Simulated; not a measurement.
## InAgO₂ (R-3m, No. 166)

The numbers are results of PBE+SOC (plane waves, PAW), not measurements.

Settings: plane-wave cutoff 520 eV, 12×12×12 k mesh, Fermi–Dirac smearing 0.01 eV, PAW data made under PBE.

Cell (measured lattice):

```
CELL_PARAMETERS angstrom
      1.63840     0.94593     6.29263
     -1.63840     0.94593     6.29263
      0.00000    -1.89186     6.29263
ATOMIC_POSITIONS crystal
  Ag 0.00000 0.00000 0.00000
  O  0.11000 0.11000 0.11000
  O  0.89000 0.89000 0.89000
  In 0.50000 0.50000 0.50000
```

- band gap = 0.36 eV (indirect)
- smallest direct gap on the k points sampled = 1.07 eV

Note: cell and atoms aren't relaxed at this level (largest force component 0.22 eV/Å, pressure 5.8 GPa).

Cost on a shared machine: about 2.5 core-minutes (a rough figure).
